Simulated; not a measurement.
Write a Python script for the program through its Python package that makes a short molecular-dynamics run of AlH₅N₂, SMILES [NH2][AlH][NH2]. Settings (for the species named): PBE, 6-31G* basis, multiplicity 1.

`alh5n2.xyz`
```text
8

N    -0.75540    0.50540   -1.29750
Al    0.15210    0.45110    0.33920
N     0.65530   -1.24210    1.02280
H    -1.63460    0.06090   -1.16520
H    -1.03120    1.54970   -1.48480
H     0.51170    1.80720    1.13490
H     0.42350   -1.96000    0.34100
H     1.77070   -1.22930    1.05390
```

`md.py`:
```python
# -*- coding: utf-8 -*-
import warnings

import dft as az
import numpy as np

BASIS_SET = "6-31G*"
XC = "pbe"
N_STEPS = 40
TEMPERATURE_K = 800

warnings.simplefilter("ignore", az.DeckWarning)

system = az.Crystal.molecule_from_extxyz("alh5n2.xyz")

base = (
    system.calculation()
    .basis(gaussian=BASIS_SET)
    .functional(XC)
)
symbols = [site.symbol for site in system.cartesian_sites]
start = np.array([site.position_ang for site in system.cartesian_sites], dtype=float)
summary = base.relax(force_tolerance=0.02).run(threads=1).report
end = np.array(summary["positions_ang"])
minimum = az.Crystal.molecule()
for symbol, place in zip(symbols, end):
    minimum = minimum.atom(symbol, place.tolist())

base = (
    minimum.calculation()
    .basis(gaussian=BASIS_SET)
    .functional(XC)
    .md("nvt_nose_hoover", timestep=0.5, steps=N_STEPS, temperature=TEMPERATURE_K, initial_velocities="maxwell_boltzmann", seed=12, thermostat_time=20)
)
frames = []
result = base.session().plan().execute(on_event=lambda e: frames.append(e["data"]) if e["event"] == "md_step" else None)
print("t (fs)   E_pot (eV)      E_kin (eV)   T (K)   d(0-1) (A)")
for f in frames[::2]:
    xyz = np.array(f["positions_ang"])
    print(f"{f['time_fs']:6.2f} {f['lagrangian_ev']:14.5f} {f['e_kin_ev']:10.5f} {f['temperature_k']:8.1f} {np.linalg.norm(xyz[0] - xyz[1]):9.4f}")
kept = np.array([f["conserved_ev"] for f in frames])
print(f"conserved energy moves by at most {1000 * np.ptp(kept):.3f} meV")
```

Running `python md.py` prints:
```text
t (fs)   E_pot (eV)      E_kin (eV)   T (K)   d(0-1) (A)
  0.00    -9651.77026    0.62045    800.0    1.7927
  1.00    -9651.63988    0.49297    635.6    1.7970
  2.00    -9651.46044    0.32046    413.2    1.8001
  3.00    -9651.55792    0.41461    534.6    1.8014
  4.00    -9651.71044    0.56495    728.4    1.8009
  5.00    -9651.63646    0.49673    640.5    1.7998
  6.00    -9651.44657    0.31331    404.0    1.7987
  7.00    -9651.35465    0.22506    290.2    1.7984
  8.00    -9651.43900    0.31088    400.8    1.7990
  9.00    -9651.58849    0.46231    596.1    1.8004
 10.00    -9651.57407    0.45444    585.9    1.8021
 11.00    -9651.34926    0.24288    313.2    1.8032
 12.00    -9651.27499    0.17514    225.8    1.8028
 13.00    -9651.46785    0.36778    474.2    1.8008
 14.00    -9651.54751    0.45904    591.9    1.7979
 15.00    -9651.40128    0.32960    425.0    1.7951
 16.00    -9651.23501    0.17485    225.5    1.7931
 17.00    -9651.23082    0.17708    228.3    1.7926
 18.00    -9651.39450    0.34868    449.6    1.7934
 19.00    -9651.53610    0.50580    652.2    1.7954
 20.00    -9651.41623    0.41015    528.8    1.7976
conserved energy moves by at most 9.839 meV
```

Total energies depend on the basis set; only differences at equal settings carry meaning. The trajectory is only some femtoseconds long, so its temperature is not equilibrated; where the script doesn't relax first, it starts from a rough generated geometry. The temperature counts the internal degrees of freedom alone. Timing: 2 min on 1 thread of Arm Neoverse N1, on a shared host, peak memory 0.19 GiB.
